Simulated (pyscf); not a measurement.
5 gas-phase steps of one pattern: four-centre exchange on the singlet surface, B–N + H–O broken and B–O + H–N formed. PySCF, gas phase, ωB97X-D3(BJ)/def2-SVP geometries. Electronic energies in kJ/mol, between the relaxed ends of the descent from the saddle (adducts or complexes of the species named, so ΔE includes their binding and can be far from that of the separated species), with the reactant end as zero; ΔE‡ and ΔE at ωB97X-D3(BJ)/def2-TZVP. Rows were drawn at random from the steps of this pattern with a verified saddle, stable references and a bound adduct at one end at least.

```csv
row,step,ΔE,ΔE‡
1,H₂O (SMILES O) + H₂N–B(Cl)–Cl (SMILES NB(Cl)Cl) -> HO–B(Cl)–Cl (SMILES OB(Cl)Cl) + NH₃ (SMILES N),-100.0,?
2,H₂O (SMILES O) + H₂N–B(F)–F (SMILES NB(F)F) → HO–B(F)–F (SMILES OB(F)F) + NH₃ (SMILES N),-68.1,58.6
3,H₂B–NH₂ (SMILES BN) + H₂O (SMILES O) -> H₂B–OH (SMILES BO) + NH₃ (SMILES N),-44.9,58.5
4,H₂O (SMILES O) + H₂N–BH–OH (SMILES NBO) → HO–BH–OH (SMILES OBO) + NH₃ (SMILES N),-31.6,92.2
5,H₂O (SMILES O) + H₂N–B(OH)–OH (SMILES NB(O)O) → HO–B(OH)–OH (SMILES OB(O)O) + NH₃ (SMILES N),-30.1,93.3
```

### Question
Fit ΔE‡ = a + b·ΔE to the other rows and predict row 1.

### Answer
Over the 4 complete rows the means are -43.7 (ΔE) and 75.7 (ΔE‡); least squares gives b = 0.94 and a = 116.7 kJ/mol, with residuals of 9.2 kJ/mol (root mean square; largest 16.0, row 3). For row 1: 116.7 + 0.94 × (-100.0) = 22.7 kJ/mol, an extrapolation. The computed barrier is 37.4 kJ/mol, 14.7 over the line. Four points with such residuals fix the slope poorly, and row 1 lies well outside their range of ΔE. Each barrier is that of the saddle found.
